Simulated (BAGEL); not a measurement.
# BNH3 (SMILES B[NH]): ROHF/def2-TZVPP (density fitting with qzvpp-jkfit)

What is the vertical doublet–quartet gap of BNH3 at ROHF/def2-TZVPP (density fitting with qzvpp-jkfit)? 

The results are computed with BAGEL 1.2.2.

17 further runs of the same task are left out: 17 set aside as unsound or not needed.

**1. The system as given**

The species is BNH3 (5 atoms), meant as a doublet with charge 0. SMILES: `B[NH]`. The shape is that of a PBE0-D4/def2-TZVP optimisation.

Bond lengths: B1–N2 1.329 Å, B1–H3 1.210 Å, B1–H4 1.204 Å, N2–H5 0.999 Å. Angles: B1–N2–H5 163.9°, N2–B1–H3 118.8°, N2–B1–H4 121.2°, H3–B1–H4 119.9°.

**2. The energy at ROHF/def2-TZVPP (density fitting with qzvpp-jkfit)**

input.json

```json
{ "bagel" : [

{
  "title" : "molecule",
  "basis" : "tzvpp",
  "df_basis" : "qzvpp-jkfit",
  "angstrom" : "true",
  "geometry" : [
    { "atom" : "B", "xyz" : [   -0.310800,   -0.370100,   -0.091600 ] },
    { "atom" : "N", "xyz" : [    0.531200,    0.655200,   -0.019800 ] },
    { "atom" : "H", "xyz" : [   -0.414800,   -1.107400,    0.862500 ] },
    { "atom" : "H", "xyz" : [   -0.964100,   -0.573100,   -1.081900 ] },
    { "atom" : "H", "xyz" : [    1.208400,    1.321700,    0.289300 ] }
  ]
},
{
  "title" : "rohf",
  "nopen" : 1
},
{
  "title" : "print",
  "file" : "orbitals.molden",
  "orbitals" : "true"
}

]}
```

Started as:

```
$ BAGEL_NUM_THREADS=1 BAGEL input.json > input.out
```

The program printed:

```text
* using 1 threads per process

  ===============================================================
  ===============================================================

  *** Geometry ***

  { "atom" : "B", "xyz" : [     -0.587327,     -0.699388,     -0.173099 ] },
  { "atom" : "N", "xyz" : [      1.003823,      1.238149,     -0.037417 ] },
  { "atom" : "H", "xyz" : [     -0.783858,     -2.092683,      1.629889 ] },
  { "atom" : "H", "xyz" : [     -1.821885,     -1.083002,     -2.044495 ] },
  { "atom" : "H", "xyz" : [      2.283545,      2.497651,      0.546698 ] },

  Number of auxiliary basis functions:      206

  Since a DF basis is specified, we compute 2- and 3-index integrals:
    o Being stored without compression. Storage requirement is 0.018 GB

  Number of basis functions:      104
  Number of electrons      :       15

    * METHOD: MOLECULE                             0.07

  *** Open-shell HF ***

  === Nuclear Repulsion ===
    27.1481358065

      * DIIS with orbital gradients will be used.

  === ROHF iteration (tzvpp) ===
      0        -80.64861359          0.04752760           0.03
      1        -80.73328103          0.04115015           0.03
      2        -80.79407649          0.02851098           0.03
      3        -80.85879731          0.00457231           0.03
      4        -80.86677321          0.00191868           0.03
      5        -80.86871245          0.00049537           0.03
      6        -80.86931201          0.00012939           0.03
      7        -80.86927633          0.00005523           0.03
      8        -80.86928594          0.00001756           0.03
      9        -80.86928946          0.00000679           0.03
     10        -80.86929051          0.00000231           0.03
     11        -80.86929068          0.00000100           0.03
     12        -80.86929074          0.00000027           0.03
     13        -80.86929067          0.00000008           0.03
     14        -80.86929065          0.00000004           0.03
     15        -80.86929065          0.00000002           0.03
     16        -80.86929065          0.00000001           0.03
     17        -80.86929065          0.00000001           0.03
    * SCF iteration converged.

    * S^2 (ROHF) is 0.7500

    * Permanent dipole moment:
           (   -0.436765,    -0.459216,    -0.153399) a.u.

    * METHOD: ROHF                                 0.59

    * METHOD: PRINT                                0.03

  ===============================================================
```

Wall time 0.82 s (1 thread of Arm Neoverse V1, shared host).

**3. The quartet, same level**

calc.json

```json
{ "bagel": [

{
  "title": "molecule",
  "basis": "tzvpp",
  "df_basis": "qzvpp-jkfit",
  "angstrom": "true",
  "geometry": [
    { "atom": "B", "xyz": [   -0.310800,   -0.370100,   -0.091600 ] },
    { "atom": "N", "xyz": [    0.531200,    0.655200,   -0.019800 ] },
    { "atom": "H", "xyz": [   -0.414800,   -1.107400,    0.862500 ] },
    { "atom": "H", "xyz": [   -0.964100,   -0.573100,   -1.081900 ] },
    { "atom": "H", "xyz": [    1.208400,    1.321700,    0.289300 ] }
  ]
},
{ "title": "rohf", "nopen": 3 },
{ "title": "print", "file": "orbitals.molden", "orbitals": "true" }

]}
```

Started as:

```
$ BAGEL_NUM_THREADS=1 BAGEL calc.json > calc.out
```

The program printed:

```text
* using 1 threads per process

  ===============================================================
  ===============================================================

  *** Geometry ***

  { "atom" : "B", "xyz" : [     -0.587327,     -0.699388,     -0.173099 ] },
  { "atom" : "N", "xyz" : [      1.003823,      1.238149,     -0.037417 ] },
  { "atom" : "H", "xyz" : [     -0.783858,     -2.092683,      1.629889 ] },
  { "atom" : "H", "xyz" : [     -1.821885,     -1.083002,     -2.044495 ] },
  { "atom" : "H", "xyz" : [      2.283545,      2.497651,      0.546698 ] },

  Number of auxiliary basis functions:      206

  Since a DF basis is specified, we compute 2- and 3-index integrals:
    o Being stored without compression. Storage requirement is 0.018 GB

  Number of basis functions:      104
  Number of electrons      :       15

    * METHOD: MOLECULE                             0.07

  *** Open-shell HF ***

  === Nuclear Repulsion ===
    27.1481358065

      * DIIS with orbital gradients will be used.

  === ROHF iteration (tzvpp) ===
      0        -80.60164071          0.02355980           0.02
      1        -80.64560443          0.00935324           0.03
      2        -80.65447200          0.00442544           0.03
      3        -80.65840377          0.00261203           0.03
      4        -80.66188945          0.00199808           0.03
      5        -80.66538855          0.00065529           0.03
      6        -80.66732089          0.00029301           0.03
      7        -80.66784495          0.00020698           0.03
      8        -80.66753048          0.00012162           0.03
      9        -80.66776712          0.00002787           0.03
     10        -80.66773512          0.00001231           0.03
     11        -80.66772886          0.00000410           0.03
     12        -80.66773216          0.00000169           0.03
     13        -80.66773174          0.00000035           0.03
     14        -80.66773123          0.00000017           0.03
     15        -80.66773127          0.00000008           0.03
     16        -80.66773127          0.00000003           0.03
     17        -80.66773129          0.00000001           0.03
     18        -80.66773129          0.00000000           0.03
    * SCF iteration converged.

    * S^2 (ROHF) is 3.7500

    * Permanent dipole moment:
           (   -1.352816,    -1.558042,    -0.256908) a.u.

    * METHOD: ROHF                                 0.59

    * METHOD: PRINT                                0.03

  ===============================================================
```

It took 0.8 s on 1 thread of Arm Neoverse V1, shared host.

**4. Results**

Level: ROHF/def2-TZVPP (density fitting with qzvpp-jkfit).

| quantity | value |
| --- | --- |
| doublet: total energy | -80.86929 Eh |
| doublet: dipole moment | 1.66 D |
| doublet: ⟨S²⟩ | 0.750 |
| quartet: total energy | -80.66773 Eh |
| quartet: dipole moment | 5.29 D |
| quartet: ⟨S²⟩ | 3.750 |
| vertical energy of the quartet above the doublet | 5.485 eV |

At this shape the quartet lies 5.48 eV (126 kcal/mol) above the doublet.
